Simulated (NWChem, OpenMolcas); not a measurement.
**Exact exchange and the HOMO–LUMO gap of C3H8S (2-propanethiol)**

C3H8S: 12 atoms, total charge 0, spin state singlet. As SMILES, `CC(C)S`. The coordinates come from a PBE0-D4/def2-TZVP relaxation. This is one conformer, not always the lowest.

The HOMO–LUMO gap y, in eV, basis cc-pVDZ; a is the functional's share of exact exchange. Programs: NWChem 7.3.0, OpenMolcas 26.06.

| functional | program | a | y (eV) |
| --- | --- | --- | --- |
| revPBE | NWChem | 0 | 5.39 |
| r2SCAN | NWChem | 0 | 5.96 |
| B3LYP | NWChem | 0.2 | ? |
| PBE0 | OpenMolcas | 0.25 | 7.58 |
| BHLYP | NWChem | 0.5 | 9.65 |

Problem. Fit y = c + s·a to the known rows and predict B3LYP.

Solution. 
1. Means of the 4 rows: a = 0.1875, y = 7.145.
2. Σ(Δa)² = 0.17188, Σ(Δa·Δy) = 1.3613, so the slope is 1.3613/0.17188 = 7.9201.
3. Intercept: 7.145 − (7.9201) × 0.1875 = 5.660. The largest residual of the fit is 0.30.
4. B3LYP: 5.660 + (7.9201) × 0.2 = 7.24 eV.

The run gave 7.06 eV, so the prediction is off by +0.18 eV, within the scatter of the fit. Exact exchange lowers occupied levels and raises empty ones. The rows mix families of semi-local functionals, which the line can't see.

Wall-clock times with 12 atoms in the input: NWChem (4 runs), 35 to 47 s each. They ran on one thread of various Arm Neoverse and Intel Xeon processors. Each time covers all that its run computed. The hosts were shared, so the times are rough.
